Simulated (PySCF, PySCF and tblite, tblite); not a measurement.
# C2H2F4: conformers and averaged spectra, part 2 of 3

PySCF and tblite. Atoms count from 0. Earlier steps stand in the parts before.

## (12) Shieldings, conformer 2: PBE0/pcSseg-1 in cyclohexane

What the job is given:

```
{"job": {"xc": "PBE0", "basis": "pcSseg-1", "solvent": "cyclohexane", "kind": "nmr", "pop": false}, "charge": 0, "multiplicity": 1}
F     -1.106127     0.377965    -1.300159
C     -0.760278    -0.006264    -0.057916
F     -1.216170     0.896179     0.819879
C      0.757616    -0.085585     0.023705
F      1.096861    -0.615980     1.213353
F      1.283462     1.142472    -0.071673
H     -1.214911    -0.989155     0.159607
H      1.159548    -0.719632    -0.786795
```

Output:

```text
coarse grid: 7760 points
cycle   1  E = -476.0902235842  dE =  8.939e-01  |g| = 8.937e-01  |ddm| = 2.315e+00
cycle   2  E = -475.9451522970  dE =  1.451e-01  |g| = 1.344e+00  |ddm| = 1.032e+00
cycle   3  E = -476.2171017718  dE = -2.719e-01  |g| = 3.701e-02  |ddm| = 6.432e-01
cycle   4  E = -476.2172828502  dE = -1.811e-04  |g| = 1.379e-02  |ddm| = 2.351e-02
cycle   5  E = -476.2173036864  dE = -2.084e-05  |g| = 6.970e-03  |ddm| = 1.076e-02
cycle   6  E = -476.2173105757  dE = -6.889e-06  |g| = 1.125e-03  |ddm| = 3.782e-03
final grid: 79576 points
cycle   7  E = -476.2773674004  dE = -3.712e-05  |g| = 6.398e-03  |ddm| = 1.517e-02
cycle   8  E = -476.2773621820  dE =  5.218e-06  |g| = 8.898e-03  |ddm| = 8.221e-03
cycle   9  E = -476.2773753539  dE = -1.317e-05  |g| = 7.202e-04  |ddm| = 4.278e-03
cycle  10  E = -476.2773754398  dE = -8.589e-08  |g| = 1.373e-04  |ddm| = 5.777e-04
cycle  11  E = -476.2773754425  dE = -2.709e-09  |g| = 2.414e-05  |ddm| = 8.115e-05
cycle  12  E = -476.2773754425  dE = -5.070e-11  |g| = 1.584e-05  |ddm| = 1.797e-05
converged SCF energy = -476.2773754425

GIAO shielding tensors (ppm)
atom      isotropic    diamagn.    paramagn.     s11        s22        s33       span
  0 F      330.361     471.285    -140.924    229.442    338.507    423.135    193.694
  1 C       70.806     239.654    -168.848     55.803     72.880     83.736     27.933
  2 F      341.473     471.177    -129.703    238.774    351.600    434.046    195.272
  3 C       70.735     239.671    -168.936     55.734     72.761     83.711     27.977
  4 F      330.208     471.295    -141.087    229.066    338.462    423.094    194.028
  5 F      341.366     471.172    -129.806    238.519    351.606    433.973    195.454
  6 H       25.483      27.142      -1.659     22.706     24.817     28.926      6.220
  7 H       25.478      27.132      -1.654     22.708     24.809     28.918      6.209
```

It took 5.6 s on 1 thread of Arm Neoverse V1, shared host; peak memory 0.56 GiB.

Key values: HOMO -9.71 eV, LUMO 1.69 eV; dipole 2.56 D.

## (13) Single-point energy, conformer 2: PBE0/def2-TZVP in cyclohexane

Changed since step 12:

```diff
@@ -1,2 +1,2 @@
-{"job": {"xc": "PBE0", "basis": "pcSseg-1", "solvent": "cyclohexane", "kind": "nmr", "pop": false}, "charge": 0, "multiplicity": 1}
+{"job": {"xc": "PBE0", "basis": "def2-TZVP", "solvent": "cyclohexane", "kind": "sp"}, "charge": 0, "multiplicity": 1}
 F     -1.106127     0.377965    -1.300159
```

Output:

```text
coarse grid: 7760 points
cycle   1  E = -476.3845033009  dE =  9.039e-01  |g| = 9.132e-01  |ddm| = 2.174e+00
cycle   2  E = -476.2188604879  dE =  1.656e-01  |g| = 1.412e+00  |ddm| = 9.866e-01
cycle   3  E = -476.5132181334  dE = -2.944e-01  |g| = 3.866e-02  |ddm| = 5.933e-01
cycle   4  E = -476.5134042295  dE = -1.861e-04  |g| = 1.598e-02  |ddm| = 2.693e-02
cycle   5  E = -476.5134323387  dE = -2.811e-05  |g| = 7.876e-03  |ddm| = 1.251e-02
cycle   6  E = -476.5134411675  dE = -8.829e-06  |g| = 1.200e-03  |ddm| = 4.058e-03
final grid: 79576 points
cycle   7  E = -476.5237091877  dE = -8.007e-05  |g| = 5.518e-03  |ddm| = 3.261e-02
cycle   8  E = -476.5237068131  dE =  2.375e-06  |g| = 6.919e-03  |ddm| = 6.889e-03
cycle   9  E = -476.5237151016  dE = -8.289e-06  |g| = 9.638e-04  |ddm| = 3.439e-03
cycle  10  E = -476.5237152258  dE = -1.241e-07  |g| = 2.169e-04  |ddm| = 6.965e-04
cycle  11  E = -476.5237152327  dE = -6.894e-09  |g| = 2.844e-05  |ddm| = 1.469e-04
cycle  12  E = -476.5237152327  dE = -5.878e-11  |g| = 1.912e-05  |ddm| = 2.263e-05
converged SCF energy = -476.5237152327
```

It took 6.2 s on 1 thread of Arm Neoverse V1, shared host; peak memory 0.78 GiB.

Key values: HOMO -9.72 eV, LUMO 1.59 eV; dipole 2.50 D.

## (14) The ensemble: properties at PBE0/pcSseg-1 in cyclohexane

What the job is given:

```
{"job": {"study": "conf", "smiles": "FC(F)C(F)F", "search": {"seed": 7069, "n_embed": 90, "ff_keep": 14, "window": 4.0, "nmax": 5, "temps": [200, 250, 298.15, 350, 400], "t_ref": 298.15, "order": 0.001, "geom": true}, "level": {"nmr": {"xc": "PBE0", "basis": "pcSseg-1", "solvent": "cyclohexane"}, "sp": {"xc": "PBE0", "basis": "def2-TZVP", "solvent": "cyclohexane"}}, "kind": "conf"}, "charge": 0, "multiplicity": 1}
F     -1.268979    -1.192534    -0.041188
C     -0.731097     0.014327     0.200594
F     -1.370619     0.931403    -0.543996
C      0.733365    -0.012045    -0.206719
F      1.373076    -0.928613     0.538296
F      1.271008     1.195065     0.034458
H     -0.839997     0.262665     1.271202
H      0.842299    -0.260858    -1.277213
```

Output:

```text
conformer  sym    E(xTB)   E(DFT)   G(298.15 K)  weight  dipole/D
    1     C2h     0.000    0.000    0.000   0.7655    0.001
    2     C2      2.419    1.112    0.701   0.2345    2.502

mean shielding (ppm) by class
class atoms           200 K      250 K   298.15 K      350 K      400 K
  0 F  0,2,4        329.456    329.938    330.359    330.743    331.049
  1 C  1,3           70.391      70.42     70.445     70.467     70.486
  2 H  6,7           25.613     25.603     25.594     25.586      25.58
```

Run time: 24 s. Hardware: 1 thread of Arm Neoverse V1, shared host. This counts the runs that the step sums up.

Against the first level, at 298 K (shifts, ppm; largest changes first):

```
         atoms  PBE0/pcSseg-1  PBE0/pcSseg-1 in cyclohexane  change
F0, F2, F4, F5         -150.4                        -151.8    -1.4
        C1, C3          113.9                         114.4    +0.5
        H6, H7           5.52                          5.66   +0.15
```

Weights: from PBE0/def2-TZVP energies 1: 83 %, 2: 17 %; from PBE0/def2-TZVP in cyclohexane energies 1: 77 %, 2: 23 % (with a dispersion term where the level has one and the same thermal terms, so they don't follow from the SCF energies alone). Times: 27 s and 24 s.

## (15) Shieldings, conformer 1: PBE0/pcSseg-1 in chloroform

What the job is given:

```
{"job": {"xc": "PBE0", "basis": "pcSseg-1", "solvent": "chloroform", "kind": "nmr", "pop": false}, "charge": 0, "multiplicity": 1}
F     -1.268979    -1.192534    -0.041188
C     -0.731097     0.014327     0.200594
F     -1.370619     0.931403    -0.543996
C      0.733365    -0.012045    -0.206719
F      1.373076    -0.928613     0.538296
F      1.271008     1.195065     0.034458
H     -0.839997     0.262665     1.271202
H      0.842299    -0.260858    -1.277213
```

Output:

```text
coarse grid: 7760 points
cycle   1  E = -476.0982739698  dE =  8.840e-01  |g| = 8.823e-01  |ddm| = 2.317e+00
cycle   2  E = -475.9653847697  dE =  1.329e-01  |g| = 1.304e+00  |ddm| = 9.818e-01
cycle   3  E = -476.2214598871  dE = -2.561e-01  |g| = 3.508e-02  |ddm| = 6.068e-01
cycle   4  E = -476.2216299041  dE = -1.700e-04  |g| = 9.795e-03  |ddm| = 1.998e-02
cycle   5  E = -476.2216427064  dE = -1.280e-05  |g| = 2.610e-03  |ddm| = 7.248e-03
cycle   6  E = -476.2216441670  dE = -1.461e-06  |g| = 2.165e-04  |ddm| = 2.030e-03
final grid: 79576 points
cycle   7  E = -476.2819441102  dE = -3.722e-05  |g| = 6.218e-03  |ddm| = 1.478e-02
cycle   8  E = -476.2819386753  dE =  5.435e-06  |g| = 8.852e-03  |ddm| = 7.614e-03
cycle   9  E = -476.2819512325  dE = -1.256e-05  |g| = 4.878e-04  |ddm| = 4.025e-03
cycle  10  E = -476.2819512751  dE = -4.262e-08  |g| = 1.359e-04  |ddm| = 4.340e-04
cycle  11  E = -476.2819512781  dE = -2.972e-09  |g| = 1.142e-05  |ddm| = 8.422e-05
cycle  12  E = -476.2819512781  dE = -1.910e-11  |g| = 6.347e-07  |ddm| = 7.284e-06
converged SCF energy = -476.2819512781

GIAO shielding tensors (ppm)
atom      isotropic    diamagn.    paramagn.     s11        s22        s33       span
  0 F      330.392     471.727    -141.336    228.476    352.208    410.492    182.016
  1 C       70.275     241.176    -170.901     54.080     77.224     79.521     25.441
  2 F      330.360     471.718    -141.358    228.401    352.212    410.467    182.066
  3 C       70.275     241.164    -170.889     54.080     77.225     79.521     25.441
  4 F      330.365     471.730    -141.365    228.435    352.208    410.452    182.017
  5 F      330.387     471.720    -141.333    228.443    352.210    410.508    182.064
  6 H       25.513      26.863      -1.351     23.441     24.760     28.336      4.895
  7 H       25.513      26.854      -1.341     23.441     24.760     28.336      4.895
```

Wall time 5.6 s (1 thread of Arm Neoverse V1, shared host); peak memory 0.56 GiB.

In short: HOMO -9.60 eV, LUMO 2.06 eV; dipole 0.00 D.

## (16) Single-point energy, conformer 1: PBE0/def2-TZVP in chloroform

Changed since step 15:

```diff
@@ -1,2 +1,2 @@
-{"job": {"xc": "PBE0", "basis": "pcSseg-1", "solvent": "chloroform", "kind": "nmr", "pop": false}, "charge": 0, "multiplicity": 1}
+{"job": {"xc": "PBE0", "basis": "def2-TZVP", "solvent": "chloroform", "kind": "sp"}, "charge": 0, "multiplicity": 1}
 F     -1.268979    -1.192534    -0.041188
```

Output:

```text
coarse grid: 7760 points
cycle   1  E = -476.3912595986  dE =  8.948e-01  |g| = 9.026e-01  |ddm| = 2.162e+00
cycle   2  E = -476.2397263164  dE =  1.515e-01  |g| = 1.370e+00  |ddm| = 9.389e-01
cycle   3  E = -476.5163164167  dE = -2.766e-01  |g| = 3.650e-02  |ddm| = 5.630e-01
cycle   4  E = -476.5164937337  dE = -1.773e-04  |g| = 1.126e-02  |ddm| = 2.382e-02
cycle   5  E = -476.5165102465  dE = -1.651e-05  |g| = 2.848e-03  |ddm| = 8.761e-03
cycle   6  E = -476.5165119486  dE = -1.702e-06  |g| = 2.865e-04  |ddm| = 2.345e-03
final grid: 79576 points
cycle   7  E = -476.5273835855  dE = -8.109e-05  |g| = 5.210e-03  |ddm| = 3.308e-02
cycle   8  E = -476.5273806840  dE =  2.902e-06  |g| = 6.916e-03  |ddm| = 5.854e-03
cycle   9  E = -476.5273885260  dE = -7.842e-06  |g| = 6.687e-04  |ddm| = 3.124e-03
cycle  10  E = -476.5273885844  dE = -5.838e-08  |g| = 2.001e-04  |ddm| = 5.234e-04
cycle  11  E = -476.5273885910  dE = -6.586e-09  |g| = 1.971e-05  |ddm| = 1.419e-04
cycle  12  E = -476.5273885910  dE = -4.673e-11  |g| = 3.529e-06  |ddm| = 1.321e-05
converged SCF energy = -476.5273885910
```

It took 6.2 s on 1 thread of Arm Neoverse V1, shared host; peak memory 0.77 GiB.

This run: HOMO -9.61 eV, LUMO 1.87 eV; dipole 0.00 D.

## (17) Shieldings, conformer 2: PBE0/pcSseg-1 in chloroform

What the job is given:

```
{"job": {"xc": "PBE0", "basis": "pcSseg-1", "solvent": "chloroform", "kind": "nmr", "pop": false}, "charge": 0, "multiplicity": 1}
F     -1.106127     0.377965    -1.300159
C     -0.760278    -0.006264    -0.057916
F     -1.216170     0.896179     0.819879
C      0.757616    -0.085585     0.023705
F      1.096861    -0.615980     1.213353
F      1.283462     1.142472    -0.071673
H     -1.214911    -0.989155     0.159607
H      1.159548    -0.719632    -0.786795
```

Output:

```text
coarse grid: 7760 points
cycle   1  E = -476.0948385676  dE =  8.894e-01  |g| = 8.876e-01  |ddm| = 2.314e+00
cycle   2  E = -475.9575005598  dE =  1.373e-01  |g| = 1.320e+00  |ddm| = 1.007e+00
cycle   3  E = -476.2195912678  dE = -2.621e-01  |g| = 3.642e-02  |ddm| = 6.267e-01
cycle   4  E = -476.2197712091  dE = -1.799e-04  |g| = 1.221e-02  |ddm| = 2.261e-02
cycle   5  E = -476.2197889950  dE = -1.779e-05  |g| = 5.464e-03  |ddm| = 9.535e-03
cycle   6  E = -476.2197933446  dE = -4.350e-06  |g| = 1.234e-03  |ddm| = 3.177e-03
final grid: 79576 points
cycle   7  E = -476.2798408005  dE = -3.705e-05  |g| = 6.393e-03  |ddm| = 1.510e-02
cycle   8  E = -476.2798356472  dE =  5.153e-06  |g| = 8.881e-03  |ddm| = 8.089e-03
cycle   9  E = -476.2798486351  dE = -1.299e-05  |g| = 6.801e-04  |ddm| = 4.221e-03
cycle  10  E = -476.2798487121  dE = -7.693e-08  |g| = 1.326e-04  |ddm| = 5.403e-04
cycle  11  E = -476.2798487147  dE = -2.593e-09  |g| = 1.901e-05  |ddm| = 7.839e-05
cycle  12  E = -476.2798487147  dE = -2.785e-11  |g| = 1.325e-05  |ddm| = 1.428e-05
converged SCF energy = -476.2798487147

GIAO shielding tensors (ppm)
atom      isotropic    diamagn.    paramagn.     s11        s22        s33       span
  0 F      332.134     471.440    -139.306    230.459    339.961    425.983    195.524
  1 C       70.652     239.709    -169.057     56.125     72.379     83.453     27.328
  2 F      344.013     471.437    -127.423    241.476    353.086    437.477    196.001
  3 C       70.580     239.726    -169.146     56.057     72.257     83.427     27.371
  4 F      331.988     471.450    -139.462    230.094    339.923    425.946    195.852
  5 F      343.910     471.432    -127.522    241.226    353.093    437.412    196.186
  6 H       25.350      26.954      -1.604     22.578     24.644     28.828      6.250
  7 H       25.345      26.943      -1.598     22.580     24.635     28.820      6.240
```

Wall time 6.1 s (1 thread of Arm Neoverse V1, shared host); peak memory 0.56 GiB.

In short: HOMO -9.63 eV, LUMO 1.89 eV; dipole 2.74 D.

## (18) Single-point energy, conformer 2: PBE0/def2-TZVP in chloroform

Changed since step 17:

```diff
@@ -1,2 +1,2 @@
-{"job": {"xc": "PBE0", "basis": "pcSseg-1", "solvent": "chloroform", "kind": "nmr", "pop": false}, "charge": 0, "multiplicity": 1}
+{"job": {"xc": "PBE0", "basis": "def2-TZVP", "solvent": "chloroform", "kind": "sp"}, "charge": 0, "multiplicity": 1}
 F     -1.106127     0.377965    -1.300159
```

Output:

```text
coarse grid: 7760 points
cycle   1  E = -476.3889043826  dE =  8.996e-01  |g| = 9.077e-01  |ddm| = 2.174e+00
cycle   2  E = -476.2319823242  dE =  1.569e-01  |g| = 1.388e+00  |ddm| = 9.503e-01
cycle   3  E = -476.5155635350  dE = -2.836e-01  |g| = 3.784e-02  |ddm| = 5.728e-01
cycle   4  E = -476.5157475785  dE = -1.840e-04  |g| = 1.411e-02  |ddm| = 2.614e-02
cycle   5  E = -476.5157711815  dE = -2.360e-05  |g| = 6.181e-03  |ddm| = 1.140e-02
cycle   6  E = -476.5157767570  dE = -5.576e-06  |g| = 1.334e-03  |ddm| = 3.438e-03
final grid: 79576 points
cycle   7  E = -476.5260327289  dE = -7.995e-05  |g| = 5.543e-03  |ddm| = 3.251e-02
cycle   8  E = -476.5260302342  dE =  2.495e-06  |g| = 7.008e-03  |ddm| = 6.726e-03
cycle   9  E = -476.5260385797  dE = -8.346e-06  |g| = 9.189e-04  |ddm| = 3.393e-03
cycle  10  E = -476.5260386928  dE = -1.130e-07  |g| = 2.091e-04  |ddm| = 6.597e-04
cycle  11  E = -476.5260386993  dE = -6.547e-09  |g| = 2.688e-05  |ddm| = 1.409e-04
cycle  12  E = -476.5260386994  dE = -5.309e-11  |g| = 1.772e-05  |ddm| = 2.085e-05
converged SCF energy = -476.5260386994
```

It took 6.4 s on 1 thread of Arm Neoverse V1, shared host; peak memory 0.78 GiB.

In short: HOMO -9.65 eV, LUMO 1.73 eV; dipole 2.70 D.

## (19) Boltzmann average: properties at PBE0/pcSseg-1 in chloroform

What the job is given:

```
{"job": {"study": "conf", "smiles": "FC(F)C(F)F", "search": {"seed": 7069, "n_embed": 90, "ff_keep": 14, "window": 4.0, "nmax": 5, "temps": [200, 250, 298.15, 350, 400], "t_ref": 298.15, "order": 0.001, "geom": true}, "level": {"nmr": {"xc": "PBE0", "basis": "pcSseg-1", "solvent": "chloroform"}, "sp": {"xc": "PBE0", "basis": "def2-TZVP", "solvent": "chloroform"}}, "kind": "conf"}, "charge": 0, "multiplicity": 1}
F     -1.268979    -1.192534    -0.041188
C     -0.731097     0.014327     0.200594
F     -1.370619     0.931403    -0.543996
C      0.733365    -0.012045    -0.206719
F      1.373076    -0.928613     0.538296
F      1.271008     1.195065     0.034458
H     -0.839997     0.262665     1.271202
H      0.842299    -0.260858    -1.277213
```

Output:

```text
conformer  sym    E(xTB)   E(DFT)   G(298.15 K)  weight  dipole/D
    1     C2h     0.000    0.000    0.000   0.6747    0.001
    2     C2      2.419    0.843    0.432   0.3253    2.702

mean shielding (ppm) by class
class atoms           200 K      250 K   298.15 K      350 K      400 K
  0 F  0,2,4        331.853    332.424     332.86    333.225    333.501
  1 C  1,3           70.341     70.367     70.386     70.402     70.415
  2 H  6,7           25.481     25.468     25.459     25.451     25.445
```

Run time: 24 s. Hardware: 1 thread of Arm Neoverse V1, shared host. This counts the runs that the step sums up.

Against the first level, at 298 K (shifts, ppm; largest changes first):

```
         atoms  PBE0/pcSseg-1  PBE0/pcSseg-1 in chloroform  change
F0, F2, F4, F5         -150.4                       -153.2    -2.9
        C1, C3          113.9                        114.8    +0.9
        H6, H7           5.52                         5.79   +0.27
```

Weights: from PBE0/def2-TZVP energies 1: 83 %, 2: 17 %; from PBE0/def2-TZVP in chloroform energies 1: 67 %, 2: 33 % (with a dispersion term where the level has one and the same thermal terms, so they don't follow from the SCF energies alone). Times: 27 s and 24 s.

## (20) Shieldings, conformer 1: PBE0/pcSseg-1 in acetone

What the job is given:

```
{"job": {"xc": "PBE0", "basis": "pcSseg-1", "solvent": "acetone", "kind": "nmr", "pop": false}, "charge": 0, "multiplicity": 1}
F     -1.268979    -1.192534    -0.041188
C     -0.731097     0.014327     0.200594
F     -1.370619     0.931403    -0.543996
C      0.733365    -0.012045    -0.206719
F      1.373076    -0.928613     0.538296
F      1.271008     1.195065     0.034458
H     -0.839997     0.262665     1.271202
H      0.842299    -0.260858    -1.277213
```

Output:

```text
coarse grid: 7760 points
cycle   1  E = -476.1008528900  dE =  8.815e-01  |g| = 8.787e-01  |ddm| = 2.317e+00
cycle   2  E = -475.9719661839  dE =  1.289e-01  |g| = 1.291e+00  |ddm| = 9.688e-01
cycle   3  E = -476.2229500893  dE = -2.510e-01  |g| = 3.507e-02  |ddm| = 5.980e-01
cycle   4  E = -476.2231184854  dE = -1.684e-04  |g| = 9.995e-03  |ddm| = 1.996e-02
cycle   5  E = -476.2231321003  dE = -1.361e-05  |g| = 2.635e-03  |ddm| = 7.578e-03
cycle   6  E = -476.2231335911  dE = -1.491e-06  |g| = 1.982e-04  |ddm| = 2.019e-03
final grid: 79576 points
cycle   7  E = -476.2834286172  dE = -3.723e-05  |g| = 6.217e-03  |ddm| = 1.477e-02
cycle   8  E = -476.2834233090  dE =  5.308e-06  |g| = 8.810e-03  |ddm| = 7.577e-03
cycle   9  E = -476.2834357415  dE = -1.243e-05  |g| = 4.896e-04  |ddm| = 3.993e-03
cycle  10  E = -476.2834357844  dE = -4.289e-08  |g| = 1.338e-04  |ddm| = 4.310e-04
cycle  11  E = -476.2834357872  dE = -2.882e-09  |g| = 1.098e-05  |ddm| = 8.245e-05
cycle  12  E = -476.2834357873  dE = -1.683e-11  |g| = 5.886e-07  |ddm| = 7.056e-06
converged SCF energy = -476.2834357873

GIAO shielding tensors (ppm)
atom      isotropic    diamagn.    paramagn.     s11        s22        s33       span
  0 F      331.607     471.845    -140.238    229.629    352.943    412.248    182.619
  1 C       70.210     241.193    -170.983     54.296     76.855     79.479     25.183
  2 F      331.571     471.836    -140.265    229.551    352.945    412.217    182.665
  3 C       70.210     241.180    -170.971     54.296     76.856     79.479     25.183
  4 F      331.575     471.847    -140.272    229.584    352.940    412.202    182.618
  5 F      331.603     471.838    -140.235    229.599    352.946    412.264    182.665
  6 H       25.429      26.750      -1.321     23.367     24.644     28.275      4.909
  7 H       25.429      26.740      -1.312     23.367     24.644     28.275      4.909
```

It took 5.9 s on 1 thread of Arm Neoverse V1, shared host; peak memory 0.56 GiB.

This run: HOMO -9.54 eV, LUMO 2.19 eV; dipole 0.00 D.

## (21) Single-point energy, conformer 1: PBE0/def2-TZVP in acetone

Changed since step 20:

```diff
@@ -1,2 +1,2 @@
-{"job": {"xc": "PBE0", "basis": "pcSseg-1", "solvent": "acetone", "kind": "nmr", "pop": false}, "charge": 0, "multiplicity": 1}
+{"job": {"xc": "PBE0", "basis": "def2-TZVP", "solvent": "acetone", "kind": "sp"}, "charge": 0, "multiplicity": 1}
 F     -1.268979    -1.192534    -0.041188
```

Output:

```text
coarse grid: 7760 points
cycle   1  E = -476.3936723818  dE =  8.924e-01  |g| = 8.995e-01  |ddm| = 2.161e+00
cycle   2  E = -476.2465068683  dE =  1.472e-01  |g| = 1.358e+00  |ddm| = 9.258e-01
cycle   3  E = -476.5177169717  dE = -2.712e-01  |g| = 3.655e-02  |ddm| = 5.548e-01
cycle   4  E = -476.5178928681  dE = -1.759e-04  |g| = 1.152e-02  |ddm| = 2.394e-02
cycle   5  E = -476.5179104688  dE = -1.760e-05  |g| = 2.910e-03  |ddm| = 9.097e-03
cycle   6  E = -476.5179122521  dE = -1.783e-06  |g| = 2.569e-04  |ddm| = 2.374e-03
final grid: 79576 points
cycle   7  E = -476.5287776407  dE = -8.109e-05  |g| = 5.222e-03  |ddm| = 3.307e-02
cycle   8  E = -476.5287748075  dE =  2.833e-06  |g| = 6.899e-03  |ddm| = 5.848e-03
cycle   9  E = -476.5287826092  dE = -7.802e-06  |g| = 6.709e-04  |ddm| = 3.102e-03
cycle  10  E = -476.5287826680  dE = -5.881e-08  |g| = 1.983e-04  |ddm| = 5.224e-04
cycle  11  E = -476.5287826745  dE = -6.463e-09  |g| = 1.915e-05  |ddm| = 1.398e-04
cycle  12  E = -476.5287826746  dE = -4.411e-11  |g| = 3.634e-06  |ddm| = 1.259e-05
converged SCF energy = -476.5287826746
```

Wall time 8 s (1 thread of Arm Neoverse V1, shared host); peak memory 0.77 GiB.

This run: HOMO -9.56 eV, LUMO 1.95 eV; dipole 0.00 D.

(Part 2 of 3 ends here.)
